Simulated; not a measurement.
Consider the formal exchange of groups at a C–F bond: `FCCl` + `N=CF` → `N=C(F)CCl` + H–F.

Calculated with an electronic-structure code (gas phase, PBE0-D4/def2-TZVP geometries, no zero-point term in ΔE). CCSD(T)/CBS adds triple-zeta CCSD(T) − MP2 to the extrapolated MP2 energy (def2 sets, frozen cores). This one scheme is used for every species. One conformer a species, not always the lowest.

```tsv
species	CCSD(T)/CBS(def2) energy (Eh)
`FCCl`	-598.81139
`N=CF`	-193.72220
`N=C(F)CCl`	-692.16376
H–F	-100.39570
```

Work out ΔE.

ΔE = (-692.16376) + (-100.39570) − (-598.81139) − (-193.72220) = -0.02587 Eh = -16.2 kcal/mol.

Largest T1 diagnostic among the species: 0.013.

From r2SCAN to r2SCAN0 (25 % exact exchange), in def2-TZVPP and without D4, ΔE moves by −1.1 kcal/mol. In def2-TZVPP, CCSD(T) changes the Hartree–Fock value by −5.4 kcal/mol (the triples alone add −0.5 kcal/mol) and MP2 changes it by −7.7 kcal/mol. Leaving LDA and LC-ωPBE aside and taking each functional with its dispersion term where it has one, the values, not all of them listed here, spread over 4.2 kcal/mol, from PBE-QIDH to BLYP-D4. LDA lies −3.5 kcal/mol from PBE without D4.

Wall times of runs on species here (2 to 8 atoms): BLYP-D4/def2-TZVPP single point (4 runs), 0.15 to 2.7 s each; PBE0-D4/def2-TZVP vibrational analysis (4 runs), 1.2 s to 2.4 min each. They ran on 2 to 4 threads of Arm Neoverse V1 or Arm Neoverse V2 (where recorded). Some hosts were shared with other jobs. The program was a development build.
